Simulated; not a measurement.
`NC[SiH3]` + `OCS` → `NCSCO` + SiH₄  (substitution at a C–Si bond)

Computed with an electronic-structure code on PBE0-D4/def2-TZVP structures; ΔE is electronic, products minus reactants. CBS: MP2 limit from def2 TZ/QZ plus the TZ coupled-cluster correction, frozen cores. This one scheme is used for every species. DFT in def2-TZVPP. B3LYP here is the variant with VWN-RPA as its local correlation; programs differ in this. One conformer a species, not always the lowest.

(1) Is it downhill or uphill in electronic energy at CCSD(T)/CBS, and by how much? (Best estimate.)

(2) What do these levels give: PBE-D4, ωB97X-V, B2PLYP, PBE, PBE0, B3LYP, CCSD/def2-TZVPP, HF/def2-QZVPP, MP2/def2-QZVPP, HF/CBS(def2), MP2/CBS(def2), CCSD/CBS(def2)? (Best estimate.)

Largest T1 diagnostic among the species: 0.011.

Results:

(1) The program gave: Nearly level: ΔE = +2.0 kJ/mol.

(2) Computed: PBE-D4 -5.0, ωB97X-V 1.0, B2PLYP 0.6, PBE -3.2, PBE0 0.8, B3LYP 1.2, CCSD/def2-TZVPP 4.8, HF/def2-QZVPP 6.3, MP2/def2-QZVPP 0.5, HF/CBS(def2) 6.5, MP2/CBS(def2) 0.4, CCSD/CBS(def2) 5.2 kJ/mol.

From PBE to PBE0 (25 % exact exchange), in def2-TZVPP and without D4, ΔE moves by +4.0 kJ/mol. In def2-TZVPP, CCSD(T) changes the Hartree–Fock value by −3.9 kJ/mol (the triples alone add −3.2 kJ/mol) and MP2 changes it by −5.5 kJ/mol.

Wall times of runs on species here (5 to 12 atoms): PBE0-D4/def2-TZVPP single point (4 runs), 0.45 to 3.2 s each on 2 to 4 threads; PBE0-D4/def2-TZVP vibrational analysis (3 runs), 9 to 81 s each on 2 threads. They ran on various Arm Neoverse and Intel Xeon processors (where recorded). Some hosts were shared, so the times are rough. The program was a development build.
